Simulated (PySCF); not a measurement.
Calibrating a computed deprotonation enthalpy (ΔH)

These are calculated values, ωB97X-D3(BJ)/ma-def2-TZVP in PySCF (grid level 2) at geometries from PBE0-D3(BJ)/ma-def2-SVP. The prefix ma- adds one diffuse s and one diffuse p function on all atoms but H. Zero-point and thermal terms (298.15 K, 1 bar) come from unscaled PBE0-D3(BJ)/ma-def2-SVP harmonic frequencies, with soft modes damped to free rotors in the entropy.

| molecule | computed / kJ/mol | measured / kJ/mol |
| --- | --- | --- |
| `O=C(O)C1CC1` (C4H6O2) | 1449 | 1448 |
| 3-butyn-2-one, `C#CC(C)=O` (C4H4O) | 1515 | 1506 |
| 2-methoxyethanol, `COCCO` (C3H8O2) | 1585 | 1564 |
| `c1ccoc1` (C4H4O) | 1647 | ? |
| 2-methoxypropene, `C=C(C)OC` (C4H8O) | 1651 | 1614 |
| methoxyethene, `C=COC` (C3H6O) | 1686 | 1720 |

Task: Fit a straight line to the complete rows and predict the measured value of furan, `c1ccoc1` (C4H4O).

Result: measured = -69.3 + 1.04·computed (5 points, rms 23 kJ/mol, correlation 0.968). At 1647 this gives 1644 kJ/mol; the measured value is 1630 kJ/mol, so the fit is off by 14.

Measured values: NIST Chemistry WebBook, evaluated or the median of agreeing entries.

2-methoxypropene, methoxyethene: the gap is larger than usual, and may come from another state, site, conformer or species, from the functional or basis, or from an outlying measurement.

(furan) Hardware: 1 thread of Arm Neoverse V1, shared with other jobs. Command: `OMP_NUM_THREADS=1 python redox_run.py task.json out`. Structures, frequencies and single points: 8.6 min.
